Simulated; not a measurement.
Input:

Input:
```yaml
crystal:
  periodic: [false, false, false]
  atoms:
    - {symbol: Rb, position_ang: [0.00000000, 0.00000000, 0.00000000]}
basis:
  gaussian:
    orbitals: def2-TZVPD
hamiltonian:
  xc: {name: SVWN5}
total_charge: 1
scf: {lower_state_search: full}
```

Predict the final energy.

-23.82855 Eh (SVWN5/def2-TZVPD). The basis has 33 functions.
